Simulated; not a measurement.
Born–Oppenheimer molecular dynamics of H$_{6}$OSi (8 atoms, charge 0, multiplicity 1). It starts at the highest image of a converged band. Of that band: Neighbouring images differ by up to 1.6 eV, so the band resolves the path poorly. A vibrational analysis at the climbing image gives one clearly imaginary mode, 1304i cm⁻¹: a first-order saddle point.

These are results of RKS r2SCANh-D4/6-31G* in the program, not measurements.

```
ensemble                      : NVE (velocity Verlet)
time step                     : 0.5 fs
steps asked                   : 200
starting velocities drawn for : 300 K
seed                          : 3016
```

First frame:

```xyz
8
Properties=species:S:1:pos:R:3
Si -0.231 0.068 -0.134
H -0.170 0.687 1.515
H 1.029 -0.664 0.164
H -0.049 1.439 -0.668
H -0.765 -0.698 -1.317
O -1.835 -0.328 0.774
H -2.067 -1.270 0.854
H -1.174 0.136 1.576
```

**Question.** How far do the bonds stretch over the last three quarters of this one trajectory? (Pairs bonded in most of those frames.)

**Answer.** 
```csv
bond,mean (Å),spread (Å),shortest,longest
Si1–H3,1.494,0.017,1.47,1.52
Si1–H4,1.488,0.017,1.46,1.52
Si1–H5,1.502,0.056,1.42,1.59
Si1–O6,1.677,0.090,1.53,1.82
H2–H8,0.749,0.050,0.67,0.82
O6–H7,0.966,0.013,0.94,0.99
```

Mean temperature of the second half: 2623 K. The conserved energy stayed within 0.41 meV per atom of its start (net change -0.12 meV per atom), so the integration is sound. The kinetic energy rose, since the run started high on the potential surface and went downhill. It ends in pieces (H2 + H4OSi), so much of that is their flight and rotation, not heat. A run of 0.1 ps of so small a system gives no equilibrium averages. The orbitals stay closed-shell, which can raise the energy where a bond breaks towards radicals; this wasn't checked here.

Time of the run: 2.9 min on 1 thread of Intel(R) Xeon(R) 6975P-C (Granite Rapids), on a shared host, peak memory 0.12 GiB.
